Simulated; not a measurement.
Z-matrix (Å, degrees):
```
C
H 1 1.0927
H 1 1.1012 2 107.46
O 1 1.4078 2 105.47 3 -116.99
C 4 1.4002 1 113.82 2 166.95
H 5 1.0904 4 107.31 1 -173.12
H 5 1.0974 6 108.40 4 121.86
H 5 1.0998 6 108.74 7 117.59
C 1 1.5159 2 109.87 3 119.85
H 9 1.0919 1 112.10 2 -176.32
H 9 1.0921 10 108.41 1 122.14
H 9 1.0928 10 107.54 11 116.93
```
Charge +1, spin multiplicity 2.

The numbers are results of an electronic-structure code with frozen-core CCSD(T)/cc-pVTZ // PBE0-D3(BJ)/def2-TZVP, not measurements. The geometry is that of the parent before the electron was removed.

```json
{
  "HF energy": "-192.85911 Ha",
  "MP2 correlation energy": "-0.71421 Ha"
}
```

Estimate the CCSD correlation energy, the (T) correction, the total energy and the T1 diagnostic.


```yaml
CCSD correlation energy: -0.76992 Ha
"(T) correction": -0.02865 Ha
CCSD(T) total energy: -193.65769 Ha
T1 diagnostic: 0.026
```
